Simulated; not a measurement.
A run. Input:

Input:
```yaml
crystal:
  lattice:
    - [2.0265406652, 1.1700237986, 7.0979263745]
    - [-2.0265406652, 1.1700237986, 7.0979263745]
    - [0.0, -2.3400475972, 7.0979263745]
  atoms:
    - { symbol: Tl, position: [0.5, 0.5, 0.5] }
    - { symbol: Bi, position: [0.0, 0.0, 0.0] }
    - { symbol: S, position: [0.2600423876, 0.2600423876, 0.2600423876] }
    - { symbol: S, position: [0.7399576124, 0.7399576124, 0.7399576124] }
kpoints:
  mp_grid: { grid: [12, 12, 12] }
  band_path:
    path:
      - [[0.0, 0.0, 0.0], [0.5, 0.5, 0.5], [0.8152184663, 0.1847815337, 0.5]]  # Γ-T-H_2
      - [[0.5, -0.1847815337, 0.1847815337], [0.5, 0.0, 0.0], [0.0, 0.0, 0.0], [0.3423907669, -0.3423907669, 0.0]]  # H_0-L-Γ-S_0
      - [[0.6576092331, 0.0, 0.3423907669], [0.5, 0.0, 0.5], [0.0, 0.0, 0.0]]  # S_2-F-Γ
    npoints: 16
basis: { xc_grid: 2 }
hamiltonian:
  xc: lda
  pseudopotentials: { kind: paw }
scf:
  n_extra_bands: 8
  convergence: { dr2_threshold: 0.0000000001 }
  occupations: { method: gaussian, width: 0.05 }
checkpoint: { write: metal.run }
output:
  forces: true
  stress: true
  eigenvalues: true
  cutoff_correction: 700 eV
  dos:
    e_range: [-15.0, 12.0]
    de: 0.05
    nscf_kmesh: { grid: [18, 18, 18] }
    projected: { site_lists: { cell: [Bi, S, Tl] } }
```

Output (shortened):

```
basis.fft_grid_basis auto: the FFT boxes are laid along the combinations [[1, 0, -1], [0, 1, -1], [0, 0, 1]] of the cell's own vectors, 4.053, 4.053 and 7.474 …
Pseudopotential: Tl, paw, valence charge 13
Pseudopotential: Bi, paw, valence charge 15
Pseudopotential: S, paw, valence charge 6
Functional definition: SPW92
Crystal: 4 atoms, lattice volume = 100.979 Å³
Basis set: ecut = 420 eV, 1991 PW (Γ), FFT grids on a1−a3, a2−a3, a3, exchange–correlation on 60×60×100 points (8 copies of the dense FFT grid, shifted against one another)
Bands: 28, of which v1, the nominal top of the filled ones, is band 20 counted from 1 (19 counted from 0)
Symmetry: 12 space group operations
Space group: R-3m (ITA 166), of the structure as read, at distance tolerance 4.7e-5 Å
k-points: 189 of 1728
SCF iter   1: F=—  HF=-24973.159895 eV  |F-HF|=—  |Δ(HF+E_count)|=         —  Δρ=6.02e-3  dr2=5.23e-2  ethr=1.77e-3  ⟨swp⟩=7.9  Hψ=27942  notcnv=0  defer=40
preconditioner: auto → Resta (q_TF=auto, 2.338 Å⁻¹)
SCF iter   2: F=—  HF=-24973.147107 eV  |F-HF|=—  |Δ(HF+E_count)|=   1.28e-2  Δρ=3.32e-3  dr2=1.64e-2  ethr=1.31e-4  ⟨swp⟩=1.3  Hψ=6874  notcnv=0  defer=170
SCF iter   3: F=—  HF=-24973.142385 eV  |F-HF|=—  |Δ(HF+E_count)|=   4.72e-3  Δρ=5.55e-4  dr2=4.41e-4  ethr=4.10e-5  ⟨swp⟩=2.7  Hψ=7025  notcnv=0  defer=170
SCF iter   4: F=—  HF=-24973.142238 eV  |F-HF|=—  |Δ(HF+E_count)|=   1.47e-4  Δρ=1.23e-4  dr2=1.66e-5  ethr=1.10e-6  ⟨swp⟩=2.0  Hψ=8681  notcnv=0  defer=170
SCF iter   5: F=—  HF=-24973.142237 eV  |F-HF|=—  |Δ(HF+E_count)|=   1.31e-6  Δρ=2.67e-5  dr2=5.64e-7  ethr=4.15e-8  ⟨swp⟩=2.4  Hψ=8740  notcnv=0  defer=170
SCF iter   6: F=—  HF=-24973.142239 eV  |F-HF|=—  |Δ(HF+E_count)|=   1.76e-6  Δρ=3.92e-6  dr2=1.68e-8  ethr=1.41e-9  ⟨swp⟩=2.6  Hψ=8298  notcnv=0  defer=170
SCF iter   7: F=—  HF=-24973.142239 eV  |F-HF|=—  |Δ(HF+E_count)|=   7.65e-9  Δρ=9.99e-7  dr2=1.61e-9  ethr=4.20e-11  ⟨swp⟩=2.0  Hψ=7532  notcnv=0  defer=170
SCF iter   8: F=-24973.142239 eV  HF=-24973.142239 eV  |F-HF|=2.91e-11  |Δ(HF+E_count)|=  2.73e-10  Δρ=2.40e-7  dr2=6.79e-11  ethr=1.00e-12  ⟨swp⟩=8.8  Hψ=26448  notcnv=0
SCF 1 converged in 8 iterations: F = -24973.142239 eV  dr2 = 6.79e-11
NSCF: frozen V_eff on 115 k-points
NSCF: frozen V_eff on 580 k-points
SCF converged after 8 iterations
Free energy (F): -24973.142239 eV
Harris-Foulkes:  -24973.142239 eV  (|F-HF|=2.91e-11)
Internal energy: -24973.142211 eV  (E = F + TS)
E sigma→0 (E₀):  -24973.142225 eV
Entropy (-TS):   -0.000027 eV (-0.007 meV/atom)
Estimated correction to a cutoff of 700 eV: -0.004099 eV
Fermi energy:    8.637621 eV
--- Per-component energies (eV) ---
  E_band       = -113.654308
  E_kinetic    = 848.623242
  E_local      = -2725.608892  (includes V_loc(G=0)·N_el)
  E_nonlocal   = 947.526492
  E_hartree    = 926.450839
  E_xc         = -573.657908
  E_vxc        = -465.032811  (∫ρ·V_xc dr)
  E_paw        = -21356.343978  (= ΣΔE_a)
  E_vpaw       = -572.063488  (= ΣTr[D̂ρ^β])
  E_aug_tail   = -0.000483  (compensation charges beyond the density's cutoff)
  E_ewald      = -3040.291473
  E_core_change = 0.159949  (= ΣΔE_core)
  E_smearing   = -0.000027  (= −TS)
  E_closure    =  0.000000  (closes the sum)
  Σ components = -24973.142239   (vs F -24973.142239, Δ=0.00e0)
  [band-id]    e_kinetic+e_local+e_nonlocal+2·e_hartree+e_vxc+e_vpaw+e_augmentation_tail = -113.654262   (vs E_band -113.654308, Δ=4.63e-5)
--- Forces (eV/Å), atoms counted from 1 ---
  atom   1  Tl     0.00000000     0.00000000     0.00000000
  atom   2  Bi     0.00000000     0.00000000     0.00000000
  atom   3  S      0.00000000     0.00000000    -0.00035905
  atom   4  S      0.00000000     0.00000000     0.00035905
  max |Σ_I F_I| component: 1.08e-19 eV/Å
--- Stress (GPa, compression-positive) ---
       -0.006594       0.000000       0.000000
        0.000000      -0.006594       0.000000
        0.000000       0.000000       0.004268
  P = ⅓ Tr σ = -0.0030 GPa (-0.030 kbar)
--- Band table (eV; the first three rows and the last of 189) ---
  k-point 0: bands = ["-14.5903", "-14.5903", "-14.5847", "-14.5664", "-14.5664", "-6.0414", "-4.0562", "-2.2535", "-2.2535", "-2.2269", "-2.1553", "-2.1553", "-0.9145", "3.0248", "6.0387", "6.0910", "6.0910", "6.7209", "6.7209", "8.6167", "8.6586", …
  k-point 1: bands = ["-14.5918", "-14.5884", "-14.5832", "-14.5675", "-14.5662", "-5.9737", "-4.0371", "-2.2507", "-2.2446", "-2.2191", "-2.1568", "-2.1505", "-0.9210", "2.8569", "5.9136", "5.9686", "6.1437", "6.4806", "6.6958", "8.1995", "9.0738", …
  k-point 2: bands = ["-14.5964", "-14.5838", "-14.5793", "-14.5697", "-14.5651", "-5.7737", "-3.9832", "-2.2537", "-2.2214", "-2.1957", "-2.1596", "-2.1385", "-0.9706", "2.5542", "5.0445", "5.6821", "6.0140", "6.6145", "7.0025", "7.5495", "9.8343", …
  k-point 188: bands = ["-14.5903", "-14.5903", "-14.5846", "-14.5664", "-14.5664", "-5.9552", "-4.3254", "-2.2537", "-2.2537", "-2.2263", "-2.1553", "-2.1553", "-0.3448", "2.2838", "6.1673", "6.1673", "6.5834", "6.5834", "6.7080", "7.7711", "9.7931", …
```

Cost: about 60 core-seconds (a rough figure) on shared cores.

A phase with this formula and space group has been measured at room temperature (as given in COD 2209681: Acta Crystallographica Section E 62, i163 (2006)). The LDA relaxation kept the symmetry of its start; its stability against distortions is not shown here. No dispersion correction was used. Scalar-relativistic: spin–orbit coupling is off unless named, which matters more the heavier the elements.

Potentials: the later of the program's two PAW sets.

The program is a plane-wave DFT code.
